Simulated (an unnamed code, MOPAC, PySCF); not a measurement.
Complex: HF (SMILES F) (first 2 atoms) with CH4 (SMILES C); geometry from B3LYP-D3(BJ)/def2-TZVP, rigid monomers moved along the line of their centres of mass till H2···C3 is 2.64 Å.
(charge 0, multiplicity 1):
| atom | x (Å) | y (Å) | z (Å) |
|---|---|---|---|
| F | -0.3093 | -0.0240 | -0.3173 |
| H | -0.2490 | -0.0113 | 0.6076 |
| C | -0.0125 | -0.0331 | 3.2338 |
| H | -0.2158 | 0.9832 | 2.8940 |
| H | 0.0649 | -0.0265 | 4.3195 |
| H | -0.8274 | -0.6989 | 2.9469 |
| H | 0.9304 | -0.3894 | 2.8179 |

Counterpoise-corrected where a basis set is named; no monomer relaxation. Rows marked so take none.

Frozen-core correlation. CBS: X⁻³ extrapolation of the correlation energy, Hartree–Fock from the larger set. Rows in 6-311+G**, 6-31G* carry no dispersion term and start afresh at each structure (6-31G* with six Cartesian d functions). The state that PM6 reach isn't checked.

Codes used: the unnamed code with Gaussian orbitals; MOPAC for PM6 (differences of heats of formation); PySCF for 6-311+G** rows, 6-31G* rows, the dispersion terms. Values without a source in brackets are computed.

| level | interaction energy (kcal/mol) |
|---|---|
| PM6 | -0.68 |
| HF/aug-cc-pVTZ | -0.59 |
| r2SCAN-D3(BJ)/def2-TZVPPD | [?] |
| B3LYP/6-311+G** (no counterpoise) | -0.94 |
| B3LYP-D3(BJ)/def2-TZVPPD | -1.45 |
| PBE0/def2-TZVPPD | [?] |
| M06-2X/6-31G* (no counterpoise) | -1.42 |
| CCSD/aug-cc-pVDZ | -0.97 |
| CCSD(T)/CBS(aug-cc-pVDZ, aug-cc-pVTZ) | -1.41 |

Task: Some entries are withheld; supply them.

Result: 
- r2SCAN-D3(BJ)/def2-TZVPPD, interaction energy (kcal/mol): -1.63
- PBE0/def2-TZVPPD, interaction energy (kcal/mol): -1.24
